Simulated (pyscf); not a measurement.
`[OH][B]([F])[F]` + `[H]` [doublet] -> `[O]=[B][F]` + `[FH]` + `[H]` [doublet], a concerted fragmentation (doublet surface; H–O, B–F broken, F–H formed). Structures and frequencies: ωB97X-D3(BJ)/def2-SVP in PySCF. Correlated levels are frozen-core, on RHF or UHF. ΔMP2 is the change of the MP2 total energy from the triple- to the quadruple-zeta basis. Energies in kcal/mol from the separated reactants.

Small-basis levels: PySCF, no dispersion term, spherical d functions. AM1 to PM7: differences of heats of formation from MOPAC, which are fitted to 298 K values and so differ in kind from electronic energies by zero-point and thermal terms. Open shells are spin-unrestricted. 

| level | barrier | reaction energy |
|---|---|---|
| HF/STO-3G | 84.6 | +86.2 |
| SVWN5/6-31G* | 50.5 | +79.7 |
| B3LYP/STO-3G | 43.5 | +83.5 |
| B3LYP/6-31G* | 60.5 | +68.8 |
| B3LYP/6-311+G** | 56.5 | +54.2 |
| AM1 | 57.6 | +46.9 |
| PM3 | 49.8 | +55.8 |
| CCSD(T)/def2-TZVPP + ΔMP2(QZVPP) | 64.5 | +59.8 |

Against the last row the barrier runs from -21.0 (B3LYP/STO-3G) to +20.1 kcal/mol (HF/STO-3G); B3LYP/6-31G* happens to lie closest here (4.0 kcal/mol apart). At HF/STO-3G, SVWN5/6-31G*, B3LYP/STO-3G, B3LYP/6-31G*, PM3 this geometry lies under one side, so the entry may be no barrier of that level: it is a single point on another level's saddle. CCSD(T)/def2-TZVPP + ΔMP2(QZVPP) has limits of its own. On the product side the descent ends in a complex, 6.3 kcal/mol under the separated species and 8.2 kcal/mol under the saddle at ωB97X-D3(BJ)/def2-TZVP. The same reactants have a lower exit, to •O–B(F)–F + H₂ (barrier +21.2 kcal/mol at ωB97M-D3(BJ)/def2-TZVP, against +63.1 kcal/mol here). This is the saddle that the search found; another between the same sides may lie lower. The CCSD(T) − MP2 part came from the unnamed code, without density fitting, on the same reference.
